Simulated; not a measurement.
Basis-set extrapolation for `NC(N)O` (PBE0-D4/def2-TZVP geometry, frozen core). Multiplicity 1, RHF reference.

|  | def2-TZVPP | def2-QZVPP |
| --- | --- | --- |
| HF | -225.215446 | -225.226524 |
| MP2 correlation | -0.845148 | -0.907071 |
| CCSD(T) correlation | -0.901899 | not run |

Energies in hartree. Use E(X) = E(∞) + A·exp(−7.88·√X) for Hartree–Fock and E(X) = E(∞) + B·X^(−2.97) for correlation, with X = 3 and 4, and add CCSD(T) minus MP2 of the smaller set to the MP2 limit.

Question: What is the CCSD(T) energy at the basis-set limit?

Answer: HF limit: -225.226524 + (-0.011078) × 0.13774 = -225.22805. MP2 limit: -0.907071 + (-0.061923) × 0.74074 = -0.95294. Higher-order term: -0.901899 − (-0.845148) = -0.05675. Total: -226.23774 hartree, 75.5 kcal/mol below CCSD(T)/def2-TZVPP.

Wall times of runs on this molecule (10 atoms): PBE0-D4/def2-TZVPP single point, 2.1 s; PBE0-D4/def2-TZVP vibrational analysis, 78 s. They ran on 2 threads of AMD EPYC 9B14. The hosts were shared, and the program was a development build.
